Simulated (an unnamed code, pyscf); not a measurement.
`[CH2]=[CH2]` + `[FH]` → `[CH2]=[CH2]` + `[FH]`, a four-centre exchange on the singlet surface: C–H, F–H broken, C–H, F–H formed. Single points on ωB97X-D3(BJ)/def2-SVP structures (PySCF, gas phase). Wave-function energies: unnamed code, frozen core, RHF or UHF references. In kJ/mol, from the separated reactants.

```
level                   barrier  reaction energy
----------------------  -------  ---------------
ωB97M-D3(BJ)/def2-TZVP   254.66             0.00
r²SCAN/def2-TZVP         229.59             0.00
CCSD(T)/cc-pV(D+d)Z      273.45             0.00
CCSDT(Q)/cc-pV(D+d)Z        ___             0.00
CCSD(T)/cc-pV(T+d)Z      274.27             0.00
CCSD(T)/cc-pV(Q+d)Z         ___             0.00
```

### Question
Some entries are withheld; supply them.

### Answer

- CCSDT(Q)/cc-pV(D+d)Z, barrier: 271.81
- CCSD(T)/cc-pV(Q+d)Z, barrier: 272.95

In cc-pV(D+d)Z, going from CCSD(T) to CCSDT(Q) shifts the barrier by -1.63 and the reaction energy by 0.00 kJ/mol. With HF in the quadruple-zeta basis and the correlation energy extrapolated as X⁻³ from X = 3, 4, CCSD(T) gives 270.81 and 0.00; adding the double-zeta shift gives ΔE‡ = 269.18 and ΔE = 0.00 kJ/mol, without core correlation, relativity or geometry relaxation at these levels. On the reactant side the descent ends in a complex, 17.63 kJ/mol under the separated species and 274.78 kJ/mol under the saddle at ωB97X-D3(BJ)/def2-TZVP. On the product side the descent ends in a complex, 17.53 kJ/mol under the separated species and 274.68 kJ/mol under the saddle at ωB97X-D3(BJ)/def2-TZVP. At ωB97X-D3(BJ) the barrier from the zero used here is 257.15 kJ/mol. The same reactants have a lower exit, to H₃C–CH₂–F (barrier +179.04 kJ/mol at ωB97M-D3(BJ), against +254.66 kJ/mol here). This is the saddle that the search found; another between the same sides may lie lower.
